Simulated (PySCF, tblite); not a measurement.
# C₂ClF₃: diradical character

What do calculations give for the diradical character of C₂ClF₃ (`FC(F)(F)[C]Cl`)?

Programs: tblite 0.8.0 and PySCF 2.14.0, with routines of our own; each step states its level. All values are computed. Atoms count from 0.

## Step 1: The starting structure

6 atoms, charge 0, high-spin multiplicity 3; geometry from: distance geometry.

## Step 2: Relaxing the molecule with GFN2-xTB, multiplicity 3

Job settings and geometry (Å):

```
{"job": {"kind": "relax", "method": "GFN2-xTB"}, "charge": 0, "multiplicity": 3}
C      0.722600     0.939300     0.034500
Cl     2.151800    -0.136600     0.012500
C     -0.478600    -0.002700     0.003000
F     -1.574900     0.812000    -0.219400
F     -0.538900    -0.699400     1.178500
F     -0.282000    -0.912600    -1.009100
```

Command:

```sh
$ OMP_NUM_THREADS=1 python exch_run.py task.json out
```

The driver reads the jobs from task.json and runs them one after another.

Output:

```text
step      E/eV     max force
  0    -621.36905    3.572
  1    -621.78494    2.061
  2    -621.96157    1.794
  3    -622.00950    0.872
  4    -622.04122    0.614
  5    -622.09015    0.576
  6    -622.10421    0.459
  7    -622.12290    0.471
  8    -622.13845    0.461
  9    -622.15339    0.319
 10    -622.16117    0.260
 11    -622.16681    0.280
 12    -622.17154    0.225
 13    -622.17341    0.107
 14    -622.17378    0.041
 15    -622.17384    0.021
 16    -622.17387    0.017
```

Relaxation path:

| step | energy from step 0 (eV) | largest force (eV/Å) |
| --- | --- | --- |
| 0 | 0.0000 | 3.5717 |
| 1 | -0.4159 | 2.0614 |
| 2 | -0.5925 | 1.7941 |
| 3 | -0.6404 | 0.8720 |
| 4 | -0.6722 | 0.6138 |
| 5 | -0.7211 | 0.5763 |
| 6 | -0.7352 | 0.4595 |
| 7 | -0.7538 | 0.4706 |
| 8 | -0.7694 | 0.4611 |
| 9 | -0.7843 | 0.3190 |
| 10 | -0.7921 | 0.2597 |
| 11 | -0.7978 | 0.2800 |
| 12 | -0.8025 | 0.2247 |
| 13 | -0.8044 | 0.1068 |
| 14 | -0.8047 | 0.0405 |
| 15 | -0.8048 | 0.0206 |
| 16 | -0.8048 | 0.0170 |

Close pairs (by a distance rule), those that changed most:

| bond | before (Å) | after (Å) | change (Å) |
| --- | --- | --- | --- |
| C0–Cl1 | 1.789 | 1.617 | -0.172 |
| C0–C2 | 1.527 | 1.461 | -0.066 |
| C2–F3 | 1.384 | 1.332 | -0.052 |
| C2–F5 | 1.375 | 1.357 | -0.018 |
| C2–F4 | 1.368 | 1.358 | -0.010 |

The next job starts from the end point, and lists it.

## Step 3: Relaxing the molecule at PBE0-D3(BJ)/def2-SVP, multiplicity 3

Job settings and geometry (Å):

```
{"job": {"kind": "geom", "xc": "PBE0", "basis": "def2-SVP", "d3": "d3bj", "grid": 1, "mult": 3}, "charge": 0, "multiplicity": 3}
C      0.820571     0.712750     0.005303
Cl     2.328541     0.129207     0.027575
C     -0.449413    -0.008459    -0.014777
F     -1.487238     0.806617    -0.193045
F     -0.694536    -0.695322     1.130887
F     -0.511680    -0.940813    -0.999092
```

Output:

```text
step   0  E = -834.86320730  max force = 0.029461
step   1  E = -834.86501509  max force = 0.008390
step   2  E = -834.86537082  max force = 0.002302
step   3  E = -834.86539791  max force = 0.000866
step   4  E = -834.86541047  max force = 0.000570
step   5  E = -834.86541574  max force = 0.000752
step   6  E = -834.86542352  max force = 0.000513
step   7  E = -834.86542479  max force = 0.000167
optimisation converged
```

Wall time 25 s (1 thread of Arm Neoverse V2, shared host); peak memory 0.35 GiB.

Step by step:

| step | energy from step 0 (eV) | largest force component (eV/Å) |
| --- | --- | --- |
| 0 | 0.0000 | 1.5149 |
| 1 | -0.0492 | 0.4314 |
| 2 | -0.0589 | 0.1184 |
| 3 | -0.0596 | 0.0445 |
| 4 | -0.0600 | 0.0293 |
| 5 | -0.0601 | 0.0387 |
| 6 | -0.0603 | 0.0264 |
| 7 | -0.0603 | 0.0086 |

Distances of close pairs at the start and the end, largest changes first:

| bond | before (Å) | after (Å) | change (Å) |
| --- | --- | --- | --- |
| C0–Cl1 | 1.617 | 1.652 | +0.035 |
| C0–C2 | 1.461 | 1.485 | +0.024 |
| C2–F4 | 1.358 | 1.336 | -0.022 |
| C2–F5 | 1.357 | 1.337 | -0.021 |
| C2–F3 | 1.332 | 1.329 | -0.003 |

The next job starts from the end point, and lists it.

| at the end point | value |
| --- | --- |
| point group (found at 0.08 Å tolerance) | Cs |
| dipole moment (D) | n/a |
| ⟨S²⟩ | 2.007 |

## Step 4: Relaxing the molecule at PBE0-D3(BJ)/def2-SVP, multiplicity 1 (broken symmetry allowed)

Job settings and geometry (Å):

```
{"job": {"kind": "geom", "xc": "PBE0", "basis": "def2-SVP", "d3": "d3bj", "grid": 1, "mult": 1, "from_first": true, "bs": true}, "charge": 0, "multiplicity": 1}
C      0.815358     0.713053    -0.031997
Cl     2.340363     0.091957     0.097157
C     -0.473844    -0.023684    -0.027725
F     -1.477843     0.833766    -0.176233
F     -0.661221    -0.692384     1.114119
F     -0.536568    -0.918728    -1.018470
```

Output:

```text
step   0  E = -834.85805029  max force = 0.024046
step   1  E = -834.86214619  max force = 0.015176
step   2  E = -834.86299193  max force = 0.009691
step   3  E = -834.86360318  max force = 0.001928
step   4  E = -834.86363340  max force = 0.000714
step   5  E = -834.86363928  max force = 0.000207
optimisation converged
```

Run time: 23 s. Hardware: 1 thread of Arm Neoverse V2, shared host; peak memory 0.37 GiB.

The steps of the relaxation:

| step | energy from step 0 (eV) | largest force component (eV/Å) |
| --- | --- | --- |
| 0 | 0.0000 | 1.2365 |
| 1 | -0.1115 | 0.7804 |
| 2 | -0.1345 | 0.4983 |
| 3 | -0.1511 | 0.0991 |
| 4 | -0.1519 | 0.0367 |
| 5 | -0.1521 | 0.0106 |

Close pairs (by a distance rule), those that changed most:

| bond | before (Å) | after (Å) | change (Å) |
| --- | --- | --- | --- |
| C0–C2 | 1.485 | 1.519 | +0.034 |
| C0–Cl1 | 1.652 | 1.668 | +0.017 |
| C2–F3 | 1.329 | 1.324 | -0.004 |
| C2–F5 | 1.337 | 1.333 | -0.003 |
| C2–F4 | 1.336 | 1.334 | -0.003 |

Where it ended (Å):

```
C     0.8019    0.8484   -0.0492
Cl    2.1980   -0.0489    0.1218
C    -0.4555   -0.0040   -0.0327
F    -1.5241    0.7642   -0.1802
F    -0.5709   -0.6611    1.1221
F    -0.4431   -0.8946   -1.0249
```

| at the end point | value |
| --- | --- |
| point group (found at 0.08 Å tolerance) | Cs |
| dipole moment (D) | n/a |
| ⟨S²⟩ | 0.597 |

## Step 5: Diradical character: CASSCF and SC-NEVPT2/def2-SVP (2,2), geometry of multiplicity 3

Job settings and geometry (Å):

```
{"job": {"kind": "cas", "basis": "def2-SVP", "active": "magnetic"}, "charge": 0, "high_spin_multiplicity": 3}
C      0.815358     0.713053    -0.031997
Cl     2.340363     0.091957     0.097157
C     -0.473844    -0.023684    -0.027725
F     -1.477843     0.833766    -0.176233
F     -0.661221    -0.692384     1.114119
F     -0.536568    -0.918728    -1.018470
```

Method: CASSCF and SC-NEVPT2/def2-SVP spin states, gas phase.

Output:

```text
start orbitals: natural orbitals of the high-spin HF determinant (converged)
active space: 2 electrons in 2 orbitals, 27 closed; orbitals optimised for multiplicities 3 1
macro   0  E = -832.9843603116  dE =  0.000e+00  |g| = 1.808e-01
macro   1  E = -832.9879737209  dE = -3.613e-03  |g| = 4.433e-02
macro   2  E = -832.9883433481  dE = -3.696e-04  |g| = 1.614e-02
macro   3  E = -832.9883741750  dE = -3.083e-05  |g| = 6.358e-03
macro   4  E = -832.9883798291  dE = -5.654e-06  |g| = 2.252e-03
macro   5  E = -832.9883803903  dE = -5.612e-07  |g| = 8.433e-04
macro   6  E = -832.9883804695  dE = -7.926e-08  |g| = 2.595e-04
CASSCF converged, mean energy = -832.9883804695
2S+1 = 3  root 0  E(CAS) = -833.00173055  E(NEVPT2) = -833.89832383  occupations 1.000 1.000
2S+1 = 1  root 0  E(CAS) = -832.97503039  E(NEVPT2) = -833.87782273  occupations 1.822 0.178
2S+1 = 1  root 1  E(CAS) = -832.90578576  E(NEVPT2) = -833.83508363  occupations 1.002 0.998
2S+1 = 1  root 2  E(CAS) = -832.80645467  E(NEVPT2) = -833.74687188  occupations 1.822 0.178
D(spin-spin) = 0.7096 cm-1, E/D = 0.159
D(spin-orbit) = 0.4533 cm-1, D(total) = 1.1472 cm-1, E/D = 0.103
```

It took 2.1 s on 1 thread of Arm Neoverse V2, shared host; peak memory 0.37 GiB.

Key values:

| quantity | value |
| --- | --- |
| J (CASSCF) | 2930 cm⁻¹ |
| J (NEVPT2) | 2250 cm⁻¹ |
| low less high spin (NEVPT2) | 12.9 kcal/mol |
| diradical index y0 | 0.18 |
| zero-field D | 1.147 cm⁻¹ |

Mulliken spin populations of the high-spin state:

| atom | value (e) |
| --- | --- |
| C0 | 1.78 |
| Cl1 | 0.16 |
| C2 | 0.04 |
| F3 | 0.00 |
| F4 | 0.01 |
| F5 | 0.01 |

Orbitals, density, ELF and potential are computed afterwards from the orbital file.

The spin density lies nearest to C0 82 %; Cl1 11 %.

## Step 6: Diradical character: HF/def2-SVP, geometry of multiplicity 3

Settings changed since step 5:

```diff
@@ -1,2 +1,2 @@
-{"job": {"kind": "cas", "basis": "def2-SVP", "active": "magnetic"}, "charge": 0, "high_spin_multiplicity": 3}
+{"job": {"kind": "bs", "xc": "HF", "basis": "def2-SVP", "rks": true, "grid": 1}, "charge": 0, "high_spin_multiplicity": 3}
 C      0.815358     0.713053    -0.031997
```

Method: HF/def2-SVP high-spin, broken-symmetry and restricted single points, gas phase.

Output:

```text
high-spin state, multiplicity 3
final grid: 68976 points
cycle   1  E = -832.7634646207  dE =  1.161e+00  |g| = 7.135e-01  |ddm| = 1.975e+00
cycle   2  E = -832.9309108118  dE = -1.674e-01  |g| = 4.329e-01  |ddm| = 8.279e-01
cycle   3  E = -833.0033651521  dE = -7.245e-02  |g| = 7.180e-02  |ddm| = 3.329e-01
cycle   4  E = -833.0096144822  dE = -6.249e-03  |g| = 2.934e-02  |ddm| = 1.244e-01
cycle   5  E = -833.0111136949  dE = -1.499e-03  |g| = 1.297e-02  |ddm| = 6.632e-02
cycle   6  E = -833.0114739957  dE = -3.603e-04  |g| = 4.911e-03  |ddm| = 3.980e-02
cycle   7  E = -833.0115207781  dE = -4.678e-05  |g| = 1.894e-03  |ddm| = 1.611e-02
cycle   8  E = -833.0115259590  dE = -5.181e-06  |g| = 7.185e-04  |ddm| = 5.446e-03
cycle   9  E = -833.0115266733  dE = -7.143e-07  |g| = 3.265e-04  |ddm| = 1.862e-03
cycle  10  E = -833.0115268520  dE = -1.787e-07  |g| = 1.469e-04  |ddm| = 1.020e-03
cycle  11  E = -833.0115268949  dE = -4.281e-08  |g| = 4.059e-05  |ddm| = 6.218e-04
cycle  12  E = -833.0115268974  dE = -2.529e-09  |g| = 1.647e-05  |ddm| = 1.148e-04
converged SCF energy = -833.0115268974

broken-symmetry state, M_S = 0, start: spins of the second site flipped
final grid: 32576 points
cycle   1  E = -832.9830492168  dE = -1.362e-02  |g| = 4.355e-02  |ddm| = 1.806e-01
cycle   2  E = -832.9865919066  dE = -3.543e-03  |g| = 2.488e-02  |ddm| = 8.970e-02
cycle   3  E = -832.9888711366  dE = -2.279e-03  |g| = 1.309e-02  |ddm| = 9.156e-02
cycle   4  E = -832.9897080997  dE = -8.370e-04  |g| = 6.426e-03  |ddm| = 6.500e-02
cycle   5  E = -832.9898767603  dE = -1.687e-04  |g| = 2.768e-03  |ddm| = 3.168e-02
cycle   6  E = -832.9899073510  dE = -3.059e-05  |g| = 1.179e-03  |ddm| = 1.439e-02
cycle   7  E = -832.9899118687  dE = -4.518e-06  |g| = 4.712e-04  |ddm| = 5.906e-03
cycle   8  E = -832.9899124070  dE = -5.383e-07  |g| = 2.407e-04  |ddm| = 1.510e-03
cycle   9  E = -832.9899125801  dE = -1.732e-07  |g| = 1.418e-04  |ddm| = 8.612e-04
cycle  10  E = -832.9899126525  dE = -7.233e-08  |g| = 1.228e-04  |ddm| = 4.064e-04
cycle  11  E = -832.9899127740  dE = -1.215e-07  |g| = 1.005e-04  |ddm| = 7.609e-04
cycle  12  E = -832.9899129182  dE = -1.442e-07  |g| = 7.046e-05  |ddm| = 1.212e-03
cycle  13  E = -832.9899130101  dE = -9.192e-08  |g| = 3.697e-05  |ddm| = 1.361e-03
cycle  14  E = -832.9899130292  dE = -1.911e-08  |g| = 1.673e-05  |ddm| = 7.271e-04
cycle  15  E = -832.9899130310  dE = -1.777e-09  |g| = 6.088e-06  |ddm| = 2.119e-04
converged SCF energy = -832.9899130310

<S^2> high spin = 2.0190, broken symmetry = 0.8491
E(HS) - E(BS) = -4743.70 cm-1
J_noodleman = 4743.70 cm-1
J_unprojected = 2371.85 cm-1
J_yamaguchi = 4054.74 cm-1

restricted closed-shell singlet
final grid: 32576 points
cycle   1  E = -832.9622257526  dE = -1.348e-02  |g| = 4.484e-02  |ddm| = 3.464e-01
cycle   2  E = -832.9633100902  dE = -1.084e-03  |g| = 1.753e-02  |ddm| = 9.958e-02
cycle   3  E = -832.9635194493  dE = -2.094e-04  |g| = 8.319e-03  |ddm| = 4.657e-02
cycle   4  E = -832.9635715353  dE = -5.209e-05  |g| = 2.645e-03  |ddm| = 2.660e-02
cycle   5  E = -832.9635766947  dE = -5.159e-06  |g| = 9.634e-04  |ddm| = 7.291e-03
cycle   6  E = -832.9635775865  dE = -8.918e-07  |g| = 2.703e-04  |ddm| = 2.917e-03
cycle   7  E = -832.9635776565  dE = -7.001e-08  |g| = 9.084e-05  |ddm| = 7.836e-04
cycle   8  E = -832.9635776641  dE = -7.538e-09  |g| = 2.683e-05  |ddm| = 3.562e-04
converged SCF energy = -832.9635776641
```

Run time: 1.4 s. Hardware: 1 thread of Arm Neoverse V2, shared host; peak memory 0.37 GiB.

In short:

| quantity | value |
| --- | --- |
| J (Yamaguchi) | 4055 cm⁻¹ |
| low less high spin, projected | 23.4 kcal/mol |
| closed shell less high spin (no spin gap: the broken-symmetry state lies far lower) | 30.1 kcal/mol |

## Step 7: Diradical character: TPSS/def2-SVP, geometry of multiplicity 3

Job settings and geometry (Å):

```
{"job": {"kind": "bs", "xc": "TPSS", "basis": "def2-SVP", "rks": true, "grid": 2}, "charge": 0, "high_spin_multiplicity": 3}
C      0.815358     0.713053    -0.031997
Cl     2.340363     0.091957     0.097157
C     -0.473844    -0.023684    -0.027725
F     -1.477843     0.833766    -0.176233
F     -0.661221    -0.692384     1.114119
F     -0.536568    -0.918728    -1.018470
```

Method: TPSS/def2-SVP high-spin, broken-symmetry and restricted single points, gas phase.

Output:

```text
high-spin state, multiplicity 3
final grid: 68976 points
cycle   1  E = -835.4179854962  dE = -2.726e-02  |g| = 1.870e-01  |ddm| = 5.528e-01
cycle   2  E = -835.3878287155  dE =  3.016e-02  |g| = 3.238e-01  |ddm| = 4.309e-01
cycle   3  E = -835.4322554568  dE = -4.443e-02  |g| = 2.936e-02  |ddm| = 2.861e-01
cycle   4  E = -835.4326010030  dE = -3.455e-04  |g| = 8.301e-03  |ddm| = 3.431e-02
cycle   5  E = -835.4326294364  dE = -2.843e-05  |g| = 3.630e-03  |ddm| = 1.092e-02
cycle   6  E = -835.4326363128  dE = -6.876e-06  |g| = 1.113e-03  |ddm| = 5.333e-03
cycle   7  E = -835.4326369086  dE = -5.957e-07  |g| = 3.894e-04  |ddm| = 1.742e-03
cycle   8  E = -835.4326369614  dE = -5.280e-08  |g| = 2.490e-04  |ddm| = 5.611e-04
cycle   9  E = -835.4326369852  dE = -2.385e-08  |g| = 4.301e-05  |ddm| = 2.646e-04
cycle  10  E = -835.4326369860  dE = -8.392e-10  |g| = 1.028e-05  |ddm| = 5.051e-05
converged SCF energy = -835.4326369860

broken-symmetry state, M_S = 0, start: spins of the second site flipped
final grid: 68976 points
cycle   1  E = -835.4250919158  dE = -1.270e-02  |g| = 5.490e-02  |ddm| = 5.370e-01
cycle   2  E = -835.4249406862  dE =  1.512e-04  |g| = 5.934e-02  |ddm| = 2.159e-01
cycle   3  E = -835.4266923995  dE = -1.752e-03  |g| = 2.772e-02  |ddm| = 1.113e-01
cycle   4  E = -835.4270853434  dE = -3.929e-04  |g| = 3.254e-03  |ddm| = 3.080e-02
cycle   5  E = -835.4270917020  dE = -6.359e-06  |g| = 1.225e-03  |ddm| = 5.336e-03
cycle   6  E = -835.4270929349  dE = -1.233e-06  |g| = 7.614e-04  |ddm| = 2.640e-03
cycle   7  E = -835.4270937212  dE = -7.862e-07  |g| = 3.425e-04  |ddm| = 2.353e-03
cycle   8  E = -835.4270943644  dE = -6.432e-07  |g| = 2.035e-04  |ddm| = 3.639e-03
cycle   9  E = -835.4270945178  dE = -1.535e-07  |g| = 9.940e-05  |ddm| = 2.100e-03
cycle  10  E = -835.4270945323  dE = -1.448e-08  |g| = 4.455e-05  |ddm| = 6.361e-04
cycle  11  E = -835.4270945335  dE = -1.183e-09  |g| = 1.985e-05  |ddm| = 1.475e-04
converged SCF energy = -835.4270945335

<S^2> high spin = 2.0064, broken symmetry = 0.7799
E(HS) - E(BS) = -1216.43 cm-1
J_noodleman = 1216.43 cm-1
J_unprojected = 608.21 cm-1
J_yamaguchi = 991.77 cm-1

restricted closed-shell singlet
final grid: 68976 points
cycle   1  E = -835.4087876034  dE = -7.384e-03  |g| = 1.111e-01  |ddm| = 5.193e-01
cycle   2  E = -835.4012432324  dE =  7.544e-03  |g| = 1.952e-01  |ddm| = 3.860e-01
cycle   3  E = -835.4119251387  dE = -1.068e-02  |g| = 3.823e-02  |ddm| = 2.658e-01
cycle   4  E = -835.4123110993  dE = -3.860e-04  |g| = 1.117e-02  |ddm| = 5.723e-02
cycle   5  E = -835.4123341669  dE = -2.307e-05  |g| = 3.092e-03  |ddm| = 1.401e-02
cycle   6  E = -835.4123357595  dE = -1.593e-06  |g| = 1.055e-03  |ddm| = 8.181e-03
cycle   7  E = -835.4123360352  dE = -2.757e-07  |g| = 6.212e-04  |ddm| = 5.859e-03
cycle   8  E = -835.4123362149  dE = -1.796e-07  |g| = 1.395e-04  |ddm| = 2.702e-03
cycle   9  E = -835.4123362210  dE = -6.184e-09  |g| = 3.063e-05  |ddm| = 3.790e-04
converged SCF energy = -835.4123362210
```

Wall time 19 s (1 thread of Arm Neoverse V2, shared host); peak memory 0.39 GiB.

From this job:

| quantity | value |
| --- | --- |
| J (Yamaguchi) | 992 cm⁻¹ |
| low less high spin, projected | 5.7 kcal/mol |
| closed shell less high spin (no spin gap: the broken-symmetry state lies far lower) | 12.7 kcal/mol |

[end of part 1 of 3]
